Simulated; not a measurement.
We consider fcc Co (high-temperature phase), described by PBE (plane waves, PAW).

Numerical settings: plane-wave cutoff 520 eV, 26×26×26 k mesh, Fermi–Dirac smearing 0.05 eV, spin-polarised start, scalar-relativistic PAW data made under PBE.

Computed at the level's own relaxed cell.

Task: Predict the lattice constant a and bulk modulus B0.

Result: 
- lattice constant a = 3.522 Å
- bulk modulus B0 = 211 GPa

Note: the magnetic order was assumed, not searched for or taken from measurement; the bulk modulus is −V dP/dV from two relaxed cells at ±2 % in volume.

The computed numbers hold no vibrational or temperature effects.
